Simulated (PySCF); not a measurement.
One formula, C3H7N, several structures.

PySCF, PBE0/def2-SVPD, density fitting, gas phase; each molecule at its own PBE0-D3(BJ)/def2-SVP geometry, one conformer. Singlet excitations by full TDDFT with frozen cores, triplets by Tamm–Dancoff TDDFT and ionisation energies by ΔSCF, from the lowest of the holes tried. 

Torsions of the conformers computed, which needn't be the lowest (atom-mapped SMILES):
- `[CH2:1]=[N:2][CH2:3][CH3:4]`: C1–N2–C3–C4 -122°
- `[NH2:1][CH:2]1[CH2:3][CH2:4]1`: H–N1–C2–C3 26°, H–N1–C2–C3 144°
- `[CH2:1]=[CH:2][CH2:3][NH2:4]`: C1–C2–C3–N4 128°, H–N4–C3–C2 -68°, H–N4–C3–C2 174°

Reference: `C1CNC1`, with HOMO energy -6.46 eV, LUMO energy 0.87 eV, lowest singlet excitation 5.99 eV, lowest triplet excitation 5.72 eV, mean polarisability 44.0 au, dipole moment 1.21 D and vertical ionisation energy 8.77 eV.

Changes against it:

```csv
molecule,Δ electronic energy (kcal/mol),Δ HOMO energy (eV),Δ LUMO energy (eV),Δ lowest singlet excitation (eV),Δ lowest triplet excitation (eV),Δ mean polarisability (au),Δ dipole moment (D),Δ vertical ionisation energy (eV)
NC1CC1,-3.5,-0.13,+0.03,+0.15,+0.17,+0.6,-0.02,+0.10
C=CCN,-4.0,-0.55,-0.71,-0.09,-1.38,+4.7,+0.04,+0.47
```

Rows whose labels were lost:

```
row  Δ electronic energy (kcal/mol)  Δ HOMO energy (eV)  Δ LUMO energy (eV)  Δ lowest singlet excitation (eV)  Δ lowest triplet excitation (eV)  Δ mean polarisability (au)  Δ dipole moment (D)  Δ vertical ionisation energy (eV)
  P                            -4.3               -0.85               -1.23                             -1.08                             -1.68                        +3.8                +0.23                              +0.81
  Q                           -17.6               -0.99               -0.78                             -0.46                             -1.05                        +2.4                +1.29                              +0.94
```

**Question.** Which row belongs to which of `C=NCC` and `CC(C)=N`?

**Answer.** P = `C=NCC` and Q = `CC(C)=N`. P and Q are told apart most clearly by the electronic energy (-4.3 against -17.6 kcal/mol).

Timing: 5 timed runs behind this (TDDFT PBE0/def2-SVPD; inputs of 11 atoms) needed 12 to 48 s of wall time each (median 20 s), on one thread of Arm Neoverse N1 or Arm Neoverse V1 (where recorded). Some hosts were shared, so the times are rough.
